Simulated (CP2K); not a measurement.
# BLYP-D3(BJ)/DZVP-MOLOPT-SR-GTH (core potential) run of SiNH4F (SMILES N[SiH2]F)

What is the vertical singlet–triplet gap of SiNH4F at BLYP-D3(BJ)/DZVP-MOLOPT-SR-GTH (core potential)? 

Program for the calculation: CP2K 2026.2.

1 further run of the same task is left out (set aside as unsound or not needed). Runs told in other sessions of the task aren't counted.

### Step 1. The molecule

SiNH4F has 7 atoms, charge 0, and is taken as a singlet. As SMILES, `N[SiH2]F`. The coordinates come from a PBE0-D4/def2-TZVP relaxation. This is one conformer, not always the lowest.

Bond lengths: N1–Si2 1.696 Å, Si2–F3 1.605 Å, N1–H4 1.006 Å, N1–H5 1.006 Å, Si2–H6 1.479 Å, Si2–H7 1.479 Å. Angles: N1–Si2–F3 114.6°, N1–Si2–H6 108.3°, N1–Si2–H7 108.3°, F3–Si2–H6 105.8°, F3–Si2–H7 105.8°, Si2–N1–H4 122.0°, Si2–N1–H5 122.0°, H6–Si2–H7 114.0°, H4–N1–H5 111.8°.

### Step 2. A single-point energy at BLYP-D3(BJ)/DZVP-MOLOPT-SR-GTH (core potential)

File molecule.inp:

```
&GLOBAL
  PROJECT_NAME molecule
  RUN_TYPE ENERGY
  PRINT_LEVEL MEDIUM
&END GLOBAL

&FORCE_EVAL
  METHOD QS
  &DFT
    BASIS_SET_FILE_NAME BASIS_MOLOPT
    POTENTIAL_FILE_NAME GTH_POTENTIALS
    &QS
      METHOD GPW
      EPS_DEFAULT 1.0E-10
    &END QS
    &MGRID
      CUTOFF 400
      REL_CUTOFF 50
      NGRIDS 4
    &END MGRID
    &POISSON
      PERIODIC NONE
      POISSON_SOLVER MULTIPOLE
    &END POISSON
    &SCF
      SCF_GUESS ATOMIC
      EPS_SCF 1.0E-06
      MAX_SCF 40
      &OT
        MINIMIZER DIIS
        PRECONDITIONER FULL_SINGLE_INVERSE
      &END OT
      &OUTER_SCF
        EPS_SCF 1.0E-06
        MAX_SCF 8
      &END OUTER_SCF
    &END SCF
    &XC
      &XC_FUNCTIONAL BLYP
      &END XC_FUNCTIONAL
      &VDW_POTENTIAL
        POTENTIAL_TYPE PAIR_POTENTIAL
        &PAIR_POTENTIAL
          TYPE DFTD3(BJ)
          PARAMETER_FILE_NAME dftd3.dat
          REFERENCE_FUNCTIONAL BLYP
          R_CUTOFF 15
        &END PAIR_POTENTIAL
      &END VDW_POTENTIAL
    &END XC
    &PRINT
      &MOMENTS
        PERIODIC F
        REFERENCE COM
        MAX_MOMENT 1
      &END MOMENTS
      &MO_CUBES
        NLUMO 3
        NHOMO -1
        WRITE_CUBE F
      &END MO_CUBES
      &HIRSHFELD OFF
      &END HIRSHFELD
    &END PRINT
  &END DFT
  &SUBSYS
    &CELL
      ABC 10.5 9.3 10.2
      PERIODIC NONE
    &END CELL
    &COORD
      SCALED T
      N    0.42237143   0.58901613   0.43786765
      Si   0.54547619   0.54012366   0.53576961
      F    0.54395238   0.37472581   0.58051471
      H    0.41998095   0.56386559   0.34194608
      H    0.33468571   0.60777957   0.47382843
      H    0.53831429   0.62527419   0.65805392
      H    0.66531429   0.55987634   0.46168137
    &END COORD
    &KIND N
      BASIS_SET DZVP-MOLOPT-SR-GTH-q5
      POTENTIAL GTH-BLYP-q5
    &END KIND
    &KIND Si
      BASIS_SET DZVP-MOLOPT-SR-GTH-q4
      POTENTIAL GTH-BLYP-q4
    &END KIND
    &KIND F
      BASIS_SET DZVP-MOLOPT-SR-GTH-q7
      POTENTIAL GTH-BLYP-q7
    &END KIND
    &KIND H
      BASIS_SET DZVP-MOLOPT-SR-GTH-q1
      POTENTIAL GTH-BLYP-q1
    &END KIND
  &END SUBSYS
&END FORCE_EVAL
```

Run with:

```sh
$ OMP_NUM_THREADS=1 cp2k.psmp -i molecule.inp > molecule.out 2>&1
```

Log (excerpt; [...] marks lines left out):

```text
CP2K| version string:                                       CP2K version 2026.2
[...]
 GLOBAL| Method name                                                        CP2K
[...]
 GLOBAL| Run type                                                         ENERGY
[...]
 DFT| Spin restricted Kohn-Sham (RKS) calculation                            RKS
 DFT| Multiplicity                                                             1
[...]
 DFT| Charge                                                                   0
[...]
 FUNCTIONAL| BECKE88:
 FUNCTIONAL| LYP:
[...]
 QS| Method:                                                                 GPW
[...]
 QS| Density cutoff [a.u.]:                                                200.0
[...]
 QS| Relative density cutoff [a.u.]:                                        25.0
[...]
                             - Atoms:                                          7
[...]
                             - Spherical basis functions:                     59
[...]
 Number of electrons:                                                         20
[...]
     1 OT DIIS     0.80E-01    1.7     0.16467467       -38.7765240670 -3.88E+01
[...]
    32 OT DIIS     0.80E-01    1.9     0.00000085       -40.5340754118 -6.63E-11
  *** SCF run converged in    32 steps ***
[...]
  Overlap energy of the core charge distribution:               0.00000024415970
  Self energy of the core charge distribution:               -105.47137751413578
  Core Hamiltonian energy:                                     30.02110403522678
  Hartree energy:                                              44.80908375050006
  Exchange-correlation energy:                                 -9.88501186388238
  Dispersion energy:                                           -0.00787406365859
  Total energy:                                               -40.53407541179021
[...]
                     Mulliken Population Analysis
 #  Atom  Element  Kind  Atomic population                           Net charge
       1     N        1          5.250695                             -0.250695
       2     Si       2          3.675607                              0.324393
       3     F        3          7.354237                             -0.354237
       4     H        4          0.893017                              0.106983
       5     H        4          0.892837                              0.107163
       6     H        4          0.966761                              0.033239
       7     H        4          0.966845                              0.033155
 # Total charge                             20.000000                 -0.000000
[...]
  Dipole moment [Debye]
    X= -0.1119063E+01 Y=  0.1044655E+01 Z= -0.1066439E+01  Total=      1.8657165
[...]
 HOMO - LUMO gap [eV] :    7.204017
 ENERGY| Total FORCE_EVAL ( QS ) energy [hartree]            -40.534075411790205
[...]
```

Wall time 63 s (1 thread of AMD EPYC 7B13 (Zen 3), shared host); peak memory 0.87 GiB.

### Step 3. The triplet

File molecule.xyz:

```xyz
7

N     -0.761500     0.339000    -0.625200
Si     0.531100    -0.115700     0.373400
F      0.515100    -1.653900     0.829800
H     -0.786600     0.105100    -1.603600
H     -1.682200     0.513500    -0.258400
H      0.455900     0.676200     1.620700
H      1.789400     0.068000    -0.382300
```

File gas.inp:

```
&GLOBAL
  PROJECT_NAME gas
  RUN_TYPE ENERGY
  PRINT_LEVEL MEDIUM
&END GLOBAL

&FORCE_EVAL
  METHOD Quickstep
  &DFT
    BASIS_SET_FILE_NAME BASIS_MOLOPT
    POTENTIAL_FILE_NAME GTH_POTENTIALS
    MULTIPLICITY 3
    UNRESTRICTED_KOHN_SHAM T
    # Quickstep
    &QS
      METHOD GPW
      EPS_DEFAULT 1.0E-10
    &END QS
    # real-space grids
    &MGRID
      CUTOFF 400
      REL_CUTOFF 50
      NGRIDS 4
    &END MGRID
    &POISSON
      PERIODIC NONE
      POISSON_SOLVER MULTIPOLE
    &END POISSON
    # self-consistent field
    &SCF
      SCF_GUESS ATOMIC
      EPS_SCF 1.0E-05
      MAX_SCF 40
      &OT
        MINIMIZER DIIS
        PRECONDITIONER FULL_ALL
      &END OT
      &OUTER_SCF
        EPS_SCF 1.0E-05
        MAX_SCF 2
      &END OUTER_SCF
    &END SCF
    &XC
      &XC_FUNCTIONAL BLYP
      &END XC_FUNCTIONAL
      &VDW_POTENTIAL
        POTENTIAL_TYPE PAIR_POTENTIAL
        &PAIR_POTENTIAL
          TYPE DFTD3(BJ)
          PARAMETER_FILE_NAME dftd3.dat
          REFERENCE_FUNCTIONAL BLYP
          R_CUTOFF 15
        &END PAIR_POTENTIAL
      &END VDW_POTENTIAL
    &END XC
    # extra output
    &PRINT
      &MOMENTS
        PERIODIC F
        REFERENCE COM
        MAX_MOMENT 1
      &END MOMENTS
      &MO_CUBES
        NLUMO 2
        NHOMO -1
        WRITE_CUBE F
      &END MO_CUBES
      &HIRSHFELD OFF
      &END HIRSHFELD
    &END PRINT
  &END DFT
  &SUBSYS
    &CELL
      ABC 10.5 9.3 10.2
      PERIODIC NONE
    &END CELL
    &TOPOLOGY
      COORD_FILE_NAME molecule.xyz
      COORD_FILE_FORMAT XYZ
      &CENTER_COORDINATES
      &END CENTER_COORDINATES
    &END TOPOLOGY
    &KIND N
      BASIS_SET DZVP-MOLOPT-SR-GTH-q5
      POTENTIAL GTH-BLYP-q5
    &END KIND
    &KIND Si
      BASIS_SET DZVP-MOLOPT-SR-GTH-q4
      POTENTIAL GTH-BLYP-q4
    &END KIND
    &KIND F
      BASIS_SET DZVP-MOLOPT-SR-GTH-q7
      POTENTIAL GTH-BLYP-q7
    &END KIND
    &KIND H
      BASIS_SET DZVP-MOLOPT-SR-GTH-q1
      POTENTIAL GTH-BLYP-q1
    &END KIND
  &END SUBSYS
&END FORCE_EVAL
```

Run with:

```sh
$ OMP_NUM_THREADS=1 cp2k.psmp -i gas.inp > gas.out 2>&1
```

Log (excerpt; [...] marks lines left out):

```text
CP2K| version string:                                       CP2K version 2026.2
[...]
 GLOBAL| Method name                                                        CP2K
[...]
 GLOBAL| Run type                                                         ENERGY
[...]
 DFT| Spin unrestricted (spin-polarized) Kohn-Sham calculation               UKS
 DFT| Multiplicity                                                             3
[...]
 DFT| Charge                                                                   0
[...]
 FUNCTIONAL| BECKE88:
 FUNCTIONAL| LYP:
[...]
 QS| Method:                                                                 GPW
[...]
 QS| Density cutoff [a.u.]:                                                200.0
[...]
 QS| Relative density cutoff [a.u.]:                                        25.0
[...]
                             - Atoms:                                          7
[...]
                             - Spherical basis functions:                     59
[...]
 Number of electrons:                                                         11
[...]
     1 OT DIIS     0.15E+00    3.4     0.08114707       -39.0759211781 -3.91E+01
[...]
    15 OT DIIS     0.15E+00    3.9     0.00000863       -40.2604888715 -2.51E-07
  *** SCF run converged in    15 steps ***
[...]
  Overlap energy of the core charge distribution:               0.00000024415989
  Self energy of the core charge distribution:               -105.47137751413578
  Core Hamiltonian energy:                                     30.16532956953822
  Hartree energy:                                              44.88070793587501
  Exchange-correlation energy:                                 -9.82727504327767
  Dispersion energy:                                           -0.00787406367289
  Total energy:                                               -40.26048887151320
[...]
  Dipole moment [Debye]
    X= -0.2815385E+01 Y=  0.1411107E+01 Z= -0.2179096E+01  Total=      3.8296313
[...]
 HOMO - LUMO gap [eV] :    0.021479
 ENERGY| Total FORCE_EVAL ( QS ) energy [hartree]            -40.260488871513203
[...]
```

It took 3.6 min on 1 thread of AMD EPYC 7B13 (Zen 3), shared host; peak memory 1.1 GiB.

### Step 4. Summary of results

At BLYP-D3(BJ)/DZVP-MOLOPT-SR-GTH (core potential):

| quantity | value |
| --- | --- |
| singlet: total energy | -40.53408 Eh |
| singlet: dipole moment | 1.87 D |
| singlet: HOMO energy | -6.56 eV |
| singlet: LUMO energy | 0.65 eV |
| singlet: HOMO–LUMO gap | 7.20 eV |
| singlet: dispersion energy | -20.67 kJ/mol |
| triplet: total energy | -40.26049 Eh |
| triplet: dipole moment | 3.83 D |
| triplet: HOMO energy (highest over α and β) | -0.18 eV |
| triplet: dispersion energy | -20.67 kJ/mol |
| triplet: ⟨S²⟩ | 2.004 |
| vertical energy of the triplet above the singlet | 7.445 eV |

What this shows: At this shape the triplet lies 7.44 eV (718 kJ/mol) above the singlet.
